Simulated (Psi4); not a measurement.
# triplet C4H8O at 3 levels

We compute a comparison of 3 runs (UHF/6-31G*, UMP2/6-31G*, UCCSD/6-31G*) of triplet C4H8O. 

The results are computed with Psi4 1.11.

## (1) The molecule

The species is C4H8O (13 atoms), meant as a triplet with charge 0. As SMILES of the parent species, `CCC(C)=O`. Geometry: relaxed at PBE0-D4/def2-TZVP. This is one conformer, not always the lowest. That shape belongs to the parent species and isn't relaxed for this state.

Bond lengths: C1–C2 1.527 Å, C2–C3 1.512 Å, C3–C4 1.505 Å, C3–O5 1.206 Å, C1–H6 1.091 Å, C1–H7 1.092 Å, C1–H8 1.093 Å, C2–H9 1.094 Å, C2–H10 1.092 Å, C4–H11 1.093 Å, C4–H12 1.095 Å, C4–H13 1.088 Å. Some angles: C1–C2–C3 110.3°, C2–C3–C4 116.7°, C2–C3–O5 121.3°, C4–C3–O5 121.9°, C1–C2–H9 109.9°, C1–C2–H10 110.0°, C3–C2–H9 110.1°, C3–C2–H10 107.8°, C2–C1–H6 110.6°, C2–C1–H7 110.5°.

## (2) Energy and gradient at UHF/6-31G(d) (spherical functions) (run 1)

job.json

```json
{
 "schema_name": "qcschema_input",
 "schema_version": 1,
 "molecule": {
  "schema_name": "qcschema_molecule",
  "schema_version": 2,
  "symbols": ["C", "C", "C", "C", "O", "H", "H", "H", "H", "H", "H", "H", "H"],
  "geometry": [-2.16487025, 2.1327449, -0.82770004, 0.19653152, 1.63763666, 0.7562684, 1.73401269, -0.47961249, -0.39041742, 1.09774191, -3.12239448, 0.44729817, 3.3616338, -0.06217199, -1.93092215, -3.26884825, 3.67797396, -0.02305466, -1.6463294, 2.64845116, -2.7565435, -3.38601127, 0.46959694, -0.91595025, -0.34336324, 1.15726828, 2.69342665, 1.38195671, 3.32516209, 0.80011004, -0.94448512, -3.43249853, 0.43633776, 1.72872146, -3.37731853, 2.40089704, 2.0361799, -4.50170557, -0.7555125],
  "molecular_charge": 0,
  "molecular_multiplicity": 3,
  "fix_symmetry": "c1"
 },
 "driver": "gradient",
 "model": {
  "method": "scf",
  "basis": "6-31G*"
 },
 "keywords": {
  "reference": "uhf",
  "puream": true,
  "e_convergence": 1e-09,
  "d_convergence": 1e-08,
  "scf_type": "pk",
  "maxiter": 200,
  "scf_properties": ["QUADRUPOLE", "DIPOLE", "WIBERG_LOWDIN_INDICES"]
 }
}
```

Command:

```console
$ psi4 --qcschema job.json -n 1 --memory 1600MB
```

stdout:

```text
[...]
  Running in c1 symmetry.
[...]
  Nuclear repulsion =  176.998044832696507
[...]
  Multiplicity = 3
[...]
  Nalpha       = 21
  Nbeta        = 19
[...]
    Number of basis functions: 86
[...]
   @UHF iter   1:  -230.69291755419215   -7.05107e-01   5.08213e-03 DIIS/ADIIS
[...]
   @UHF iter  21:  -230.87769707835662   -5.99698e-12   9.55511e-09 DIIS
[...]
   @S^2 Observed:                2.016323586E+00
[...]
    Orbital Energies [Eh]
    ---------------------
    Alpha Occupied:
       1A    -20.647177     2A    -11.242155     3A    -11.235030
       4A    -11.230016     5A    -11.213264     6A     -1.500511
       7A     -1.069825     8A     -0.992964     9A     -0.881368
      10A     -0.783340    11A     -0.725701    12A     -0.695148
      13A     -0.660701    14A     -0.605637    15A     -0.573181
      16A     -0.556635    17A     -0.551988    18A     -0.521790
      19A     -0.497747    20A     -0.456732    21A     -0.248879
    Alpha Virtual:
      22A      0.225988    23A      0.274962    24A      0.285625
      25A      0.301721    26A      0.313440    27A      0.324256
[...]
  @UHF Final Energy:  -230.87769707835662
   => Energetics <=
    Nuclear Repulsion Energy =            176.9980448326965075
    One-Electron Energy =                -663.4770025372624787
    Two-Electron Energy =                 255.6012606262093527
    Total Energy =                       -230.8776970783566185
  UHF NO Occupations:
  HONO-2 :   19  A 1.9973157
  HONO-1 :   20  A 1.0000000
[...]
  -Total Gradient:
     Atom            X                  Y                   Z
    ------   -----------------  -----------------  -----------------
       1        0.008892679453    -0.007282232511     0.001526171954
       2       -0.009264646794    -0.004642421020     0.012057358712
       3        0.141345210576     0.038285654393    -0.139890764542
       4       -0.009250014204     0.000632396305     0.000332147824
       5       -0.129578880050    -0.033660095678     0.123503445877
       6       -0.000294346890     0.002024228044     0.002417556825
       7        0.002012896275     0.001111706116    -0.004417302380
       8       -0.003857288421    -0.003987252497    -0.000336552563
       9       -0.005168014589    -0.000735847550     0.005512109293
      10        0.005708772049    -0.000320841444    -0.004220964524
      11       -0.005361880059     0.001364521730     0.003621385467
      12        0.000251742424     0.005358263023     0.003925194142
[...]
```

Wall time 10 s (1 thread of Intel Xeon Platinum 8259CL at 2.50GHz (Skylake/Cascade Lake), shared host); peak memory 0.3 GiB.

## (3) A single-point energy at UMP2/6-31G(d) (spherical functions) (run 2)

c4h8o.py

```python
import psi4

psi4.set_memory(1600000000)
psi4.set_num_threads(1)
psi4.set_output_file('psi4.out', False)

geom = psi4.geometry("""
0 3
C     -2.16487025     2.13274490    -0.82770004
C      0.19653152     1.63763666     0.75626840
C      1.73401269    -0.47961249    -0.39041742
C      1.09774191    -3.12239448     0.44729817
O      3.36163380    -0.06217199    -1.93092215
H     -3.26884825     3.67797396    -0.02305466
H     -1.64632940     2.64845116    -2.75654350
H     -3.38601127     0.46959694    -0.91595025
H     -0.34336324     1.15726828     2.69342665
H      1.38195671     3.32516209     0.80011004
H     -0.94448512    -3.43249853     0.43633776
H      1.72872146    -3.37731853     2.40089704
H      2.03617990    -4.50170557    -0.75551250
units bohr
symmetry c1
no_reorient
no_com
""")

options = {'basis': '6-31G*', 'reference': 'uhf', 'puream': True, 'e_convergence': 1e-09, 'd_convergence': 1e-08, 'scf_type': 'pk', 'num_frozen_docc': 5, 'mp2_type': 'conv', 'maxiter': 200}
psi4.set_options(options)

energy_value, wavefunction = psi4.energy('mp2', molecule=geom, return_wfn=True)
print(f'mp2 energy: {energy_value:.10f} Eh')
for k, v in sorted(psi4.core.scalar_variables().items()):
    print(f'{k:45s} {v:18.10f}')
```

Command:

```console
$ python c4h8o.py
```

psi4.out:

```text
[...]
  Running in c1 symmetry.
[...]
  Nuclear repulsion =  176.998044832696507
[...]
  Multiplicity = 3
[...]
  Nalpha       = 21
  Nbeta        = 19
[...]
    Number of basis functions: 86
[...]
   @UHF iter   1:  -230.69291755419178   -7.05107e-01   5.08213e-03 DIIS/ADIIS
[...]
   @UHF iter  21:  -230.87769707835650   -5.91172e-12   9.55511e-09 DIIS
[...]
   @S^2 Observed:                2.016323586E+00
[...]
    Orbital Energies [Eh]
    ---------------------
    Alpha Occupied:
       1A    -20.647177     2A    -11.242155     3A    -11.235030
       4A    -11.230016     5A    -11.213264     6A     -1.500511
       7A     -1.069825     8A     -0.992964     9A     -0.881368
      10A     -0.783340    11A     -0.725701    12A     -0.695148
      13A     -0.660701    14A     -0.605637    15A     -0.573181
      16A     -0.556635    17A     -0.551988    18A     -0.521790
      19A     -0.497747    20A     -0.456732    21A     -0.248879
    Alpha Virtual:
      22A      0.225988    23A      0.274962    24A      0.285625
      25A      0.301721    26A      0.313440    27A      0.324256
[...]
  @UHF Final Energy:  -230.87769707835650
   => Energetics <=
    Nuclear Repulsion Energy =            176.9980448326965075
    One-Electron Energy =                -663.4770025372613418
    Two-Electron Energy =                 255.6012606262083295
    Total Energy =                       -230.8776970783565048
  UHF NO Occupations:
  HONO-2 :   19  A 1.9973157
  HONO-1 :   20  A 1.0000000
[...]
 Multipole Moments:
 ------------------------------------------------------------------------------------
     Multipole            Electronic (a.u.)      Nuclear  (a.u.)        Total (a.u.)
 ------------------------------------------------------------------------------------
 L = 1.  Multiply by 2.5417464519 to convert [e a0] to [Debye]
 Dipole X            :        -28.0171174           27.6313864           -0.3857310
 Dipole Y            :         -0.5767128            0.4798014           -0.0969114
 Dipole Z            :         14.0107389          -13.6549720            0.3557669
 Magnitude           :                                                    0.5336200
[...]
	SCS-MP2 Total Energy (a.u.)        :  -231.50185446095102
	SOS-MP2 Total Energy (a.u.)        :  -231.44969901945129
	SCSN-MP2 Total Energy (a.u.)       :  -231.15307780947504
[...]
	SOS-PI-MP2 Total Energy (a.u.)     :  -231.54503267630042
[...]
	MP2 Total Energy (a.u.)            :  -231.51083168710130
[...]
```

On the terminal:

```text
mp2 energy: -231.5108316871 Eh
CURRENT CORRELATION ENERGY                         -0.6331346087
CURRENT ENERGY                                   -231.5108316871
CURRENT REFERENCE ENERGY                         -230.8776970784
DD SOLVATION ENERGY                                 0.0000000000
HF KINETIC ENERGY                                 231.3357531148
HF POTENTIAL ENERGY                              -462.2134501932
HF TOTAL ENERGY                                  -230.8776970784
HF VIRIAL RATIO                                     1.9980199514
MP2 CORRELATION ENERGY                             -0.6331346087
MP2 DOUBLES ENERGY                                 -0.6331346087
MP2 OPPOSITE-SPIN CORRELATION ENERGY               -0.4766682842
MP2 SAME-SPIN CORRELATION ENERGY                   -0.1564663245
MP2 SINGLES ENERGY                                  0.0000000000
MP2 TOTAL ENERGY                                 -231.5108316871
NUCLEAR REPULSION ENERGY                          176.9980448327
ONE-ELECTRON ENERGY                              -663.4770025373
PCM POLARIZATION ENERGY                             0.0000000000
PE ENERGY                                           0.0000000000
SCF ITERATION ENERGY                             -230.8776970784
SCF ITERATIONS                                     21.0000000000
SCF TOTAL ENERGY                                 -230.8776970784
SCS(N)-MP2 CORRELATION ENERGY                      -0.2753807311
SCS(N)-MP2 TOTAL ENERGY                          -231.1530778095
SCS-MP2 CORRELATION ENERGY                         -0.6241573826
SCS-MP2 TOTAL ENERGY                             -231.5018544610
SCS-MP2-VDW CORRELATION ENERGY                     -0.6883685661
SCS-MP2-VDW TOTAL ENERGY                         -231.5660656444
SOS-MP2 CORRELATION ENERGY                         -0.5720019411
SOS-MP2 TOTAL ENERGY                             -231.4496990195
SOS-PI-MP2 CORRELATION ENERGY                      -0.6673355979
SOS-PI-MP2 TOTAL ENERGY                          -231.5450326763
TWO-ELECTRON ENERGY                               255.6012606262
```

Wall time 9 s (1 thread of Intel Xeon Platinum 8259CL at 2.50GHz (Skylake/Cascade Lake), shared host); peak memory 0.43 GiB.

## (4) The energy at UCCSD/6-31G(d) (spherical functions) (run 3)

c4h8o.xyz

```xyz
13
C4H8O
C     -1.145600     1.128600    -0.438000
C      0.104000     0.866600     0.400200
C      0.917600    -0.253800    -0.206600
C      0.580900    -1.652300     0.236700
O      1.778900    -0.032900    -1.021800
H     -1.729800     1.946300    -0.012200
H     -0.871200     1.401500    -1.458700
H     -1.791800     0.248500    -0.484700
H     -0.181700     0.612400     1.425300
H      0.731300     1.759600     0.423400
H     -0.499800    -1.816400     0.230900
H      0.914800    -1.787200     1.270500
H      1.077500    -2.382200    -0.399800
```

c4h8o.py

```python
import psi4

psi4.set_memory('1600 MB')
psi4.set_num_threads(1)
psi4.set_output_file('c4h8o.out', False)

with open('c4h8o.xyz') as f:
    atoms = ''.join(f.readlines()[2:])
mol = psi4.geometry('0 3\n' + atoms + 'symmetry c1')

options = {'basis': '6-31G*', 'reference': 'uhf', 'puream': True, 'e_convergence': 1e-09, 'd_convergence': 1e-08, 'scf_type': 'pk', 'num_frozen_docc': 5, 'maxiter': 200}
psi4.set_options(options)

energy_value, wavefunction = psi4.energy('ccsd', return_wfn=True)
print(f'total energy {energy_value:.8f} hartree = {energy_value * 27.211386:.5f} eV')
```

Command:

```console
$ python c4h8o.py
```

c4h8o.out:

```text
[...]
  Running in c1 symmetry.
[...]
  Nuclear repulsion =  176.998044709955337
[...]
  Multiplicity = 3
[...]
  Nalpha       = 21
  Nbeta        = 19
[...]
    Number of basis functions: 86
[...]
   @UHF iter   1:  -230.69291755435108   -7.05107e-01   5.08213e-03 ADIIS/DIIS
[...]
   @UHF iter  21:  -230.87769707960663   -5.76961e-12   9.55511e-09 DIIS
[...]
   @S^2 Observed:                2.016323586E+00
[...]
    Orbital Energies [Eh]
    ---------------------
    Alpha Occupied:
       1A    -20.647177     2A    -11.242155     3A    -11.235030
       4A    -11.230016     5A    -11.213264     6A     -1.500511
       7A     -1.069825     8A     -0.992964     9A     -0.881368
      10A     -0.783340    11A     -0.725701    12A     -0.695148
      13A     -0.660701    14A     -0.605637    15A     -0.573181
      16A     -0.556635    17A     -0.551988    18A     -0.521790
      19A     -0.497747    20A     -0.456732    21A     -0.248879
    Alpha Virtual:
      22A      0.225988    23A      0.274962    24A      0.285625
      25A      0.301721    26A      0.313440    27A      0.324256
[...]
  @UHF Final Energy:  -230.87769707960663
   => Energetics <=
    Nuclear Repulsion Energy =            176.9980447099553373
    One-Electron Energy =                -663.4770022983932449
    Two-Electron Energy =                 255.6012605088312455
    Total Energy =                       -230.8776970796066337
  UHF NO Occupations:
  HONO-2 :   19  A 1.9973157
  HONO-1 :   20  A 1.0000000
[...]
 Multipole Moments:
 ------------------------------------------------------------------------------------
     Multipole            Electronic (a.u.)      Nuclear  (a.u.)        Total (a.u.)
 ------------------------------------------------------------------------------------
 L = 1.  Multiply by 2.5417464519 to convert [e a0] to [Debye]
 Dipole X            :          5.0970397           -5.4827707           -0.3857310
 Dipole Y            :         -0.0256361           -0.0712753           -0.0969114
 Dipole Z            :         -2.1791762            2.5349432            0.3557669
 Magnitude           :                                                    0.5336200
[...]
      * MP2 total energy                      = -231.510831688281314
[...]
      * CCSD total energy                     = -231.576253919424289
```

The script printed:

```text
total energy -231.57625392 hartree = -6301.51083 eV
```

It took 1.9 min on 1 thread of Intel Xeon Platinum 8259CL at 2.50GHz (Skylake/Cascade Lake), shared host; peak memory 0.6 GiB.

## (5) Overview of the runs

```csv
run,level,task,frozen core orbitals,energy (Eh),HOMO energy (eV),LUMO energy (eV),⟨S²⟩,wall time
1,UHF/6-31G* (spherical functions),gradient,0,-230.877697,-6.77,2.33,2.016,10 s
2,UMP2/6-31G* (spherical functions),energy,5,-231.510832,-6.77,2.33,2.016,9 s
3,UCCSD/6-31G* (spherical functions),energy,5,-231.576254,-6.77,2.33,2.016,1.9 min
```

## (6) Outcome

| quantity | value |
| --- | --- |
| run 3: total energy | -231.57625 Eh |
| run 3: HOMO energy (Hartree–Fock orbitals) (highest over α and β) | -6.77 eV |
| run 3: LUMO energy (Hartree–Fock orbitals) (lowest over α and β) | 2.33 eV |
| run 3: correlation energy (5 core orbitals frozen) | -698.6 mEh |
| run 3: ⟨S²⟩ of the reference determinant | 2.016 |
| run 3: T1 diagnostic | 0.030 |

Below the UHF energy at the same shape and in the same basis (6-31G*): UMP2 -633.1 mEh; UCCSD -698.6 mEh. All runs together took 2.2 min, the longest 1.9 min.
